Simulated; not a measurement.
We consider chalcopyrite AgAlS2, described by LDA (plane waves, PAW).

Input file:

Input:
```yaml
crystal:
  lattice:
    - [-2.7577072729, 2.7577072729, 5.169199597]
    - [2.7577072729, -2.7577072729, 5.169199597]
    - [2.7577072729, 2.7577072729, -5.169199597]
  atoms:
    - { symbol: Al, position: [0.5, 0.5, 0.0] }
    - { symbol: Al, position: [0.25, 0.75, 0.5] }
    - { symbol: Ag, position: [0.0, 0.0, 0.0] }
    - { symbol: Ag, position: [0.75, 0.25, 0.5] }
    - { symbol: S, position: [0.875, 0.8402471324, 0.4652471324] }
    - { symbol: S, position: [0.1597528676, 0.625, 0.0347528676] }
    - { symbol: S, position: [0.375, 0.4097528676, 0.5347528676] }
    - { symbol: S, position: [0.5902471324, 0.125, 0.9652471324] }
basis:
  ecutwfc: 520
  ecutrho_ratio: 4
  xc_grid: 2
kpoints:
  mp_grid: { grid: [8, 8, 8] }
hamiltonian:
  xc: lda
  dispersion: none
  pseudopotentials: { kind: paw }
scf:
  occupations: { method: fermi_dirac, width: 0.01 }
output:
  forces: true
  stress: true
  eigenvalues: true
relax:
  f_tol: 0.004
  escape_saddle: false
  max_steps: 80
  cell: { stress_tol: 0.02, fix: [volume] }
```

Excerpt of the program's output:

```
Relaxation: its limit of steps is 80 (relax.max_steps)
Crystal: 8 atoms, lattice volume = 157.246 Å³
Basis set: ecut = 520 eV, 4235 PW (Γ), exchange–correlation on 100×100×100 points (8 copies of the dense FFT grid, shifted against one another)
Bands: 42, of which v1, the nominal top of the filled ones, is band 34 counted from 1 (33 counted from 0)
Symmetry: 8 space group operations
Space group: I-42d (ITA 122), of the structure as read, at distance tolerance 5.4e-5 Å
k-points: 59 of 512 (time reversal used)
Functional: x = slater, c = lda
SCF iter   1: F=—  HF=-19426.319766 eV  |F-HF|=—  |Δ(HF+E_count)|=         —  Δρ=7.58e-3  dr2=7.82e-2
SCF iter   2: F=—  HF=-19426.300191 eV  |F-HF|=—  |Δ(HF+E_count)|=   1.96e-2  Δρ=3.09e-3  dr2=1.13e-2
  ...
SCF 1 converged in 7 iterations: F = -19426.296363 eV  dr2 = 6.57e-9
Crystal: 8 atoms, lattice volume = 157.246 Å³
Initial density: handed on by an earlier stage of this run
SCF 2 converged in 4 iterations: F = -19426.296724 eV  dr2 = 5.88e-8
Crystal: 8 atoms, lattice volume = 157.246 Å³
Basis set: ecut = 520 eV, 4219 PW (Γ), exchange–correlation on 100×100×100 points (8 copies of the dense FFT grid, shifted against one another)
SCF 3 converged in 5 iterations: F = -19426.296769 eV  dr2 = 7.07e-10
Crystal: 8 atoms, lattice volume = 157.246 Å³
SCF iter   4: F=—  HF=-19426.296769 eV  |F-HF|=—  |Δ(HF+E_count)|=  5.86e-10  Δρ=1.35e-7  dr2=1.97e-11
SCF iter   5: F=-19426.296769 eV  HF=-19426.296769 eV  |F-HF|=1.09e-11  |Δ(HF+E_count)|=    0.00e0  Δρ=9.93e-8  dr2=5.02e-12
SCF 4 converged in 5 iterations: F = -19426.296769 eV  dr2 = 5.02e-12
SCF converged after 5 iterations
Free energy (F): -19426.296769 eV
Internal energy: -19426.296769 eV  (E = F + TS)
E sigma→0 (E₀):  -19426.296769 eV
Fermi energy:    8.241359 eV
--- Forces (eV/Å), atoms counted from 1 ---
  atom   1  Al     0.00000000    -0.00000000     0.00000000
  atom   2  Al     0.00000000     0.00000000     0.00000000
  atom   3  Ag     0.00000000     0.00000000    -0.00000000
  atom   4  Ag     0.00000000    -0.00000000    -0.00000000
  atom   5  S     -0.00031244     0.00000000     0.00000000
  atom   6  S      0.00000000     0.00031244     0.00000000
  atom   7  S      0.00031244     0.00000000     0.00000000
  atom   8  S      0.00000000    -0.00031244     0.00000000
--- Stress (GPa, compression-positive) ---
        1.747637      -0.000000       0.000000
        0.000000       1.747637      -0.000000
        0.000000       0.000000       1.744488
  P = ⅓ Tr σ = 1.7466 GPa (17.466 kbar)
```

The cell is one volume of an energy–volume scan, off the minimum.

The PAW data were made under PBE.

Note: the volume lies 5 % below that of the published cell.

Cost on a shared machine: about 2.7 core-minutes (a rough figure).
